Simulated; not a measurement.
input.yaml

```yaml
crystal:
  periodic: [false, false, false]
  atoms:
    - { symbol: C, position_ang: [-1.197766, 0.358291, -0.577089] }
    - { symbol: Al, position_ang: [0.299024, 0.112557, 0.285467] }
    - { symbol: O, position_ang: [1.344756, -1.289716, 0.021795] }
    - { symbol: H, position_ang: [-1.611955, -0.310814, -1.33198] }
    - { symbol: H, position_ang: [-1.855555, 1.215933, -0.428694] }
    - { symbol: H, position_ang: [0.915915, 1.018368, 1.350031] }
    - { symbol: H, position_ang: [2.10557, -1.104608, 0.68046] }
total_charge: -1
basis:
  gaussian: { orbitals: STO-3G }
hamiltonian:
  xc: pbe0
md:
  timestep: 1.0
  n_steps: 150
  ensemble: nve
  temperature: 400.0
  initial_velocities: maxwell_boltzmann
  seed: 988271
scf:
  lower_state_search: "off"
```

Launched with:

```bash
$ dft run input.yaml --threads 1 --pin off --max-ram 2048MiB --backend cpu --events-out ev --progress --plain --runs-dir out
```

Hardware: 1 thread of Arm Neoverse V2 (shared host).

Question: Roughly how long does this run take, and how much memory?

Answer: 76 s, with a peak of 0.071 GiB, for 151 ionic steps.
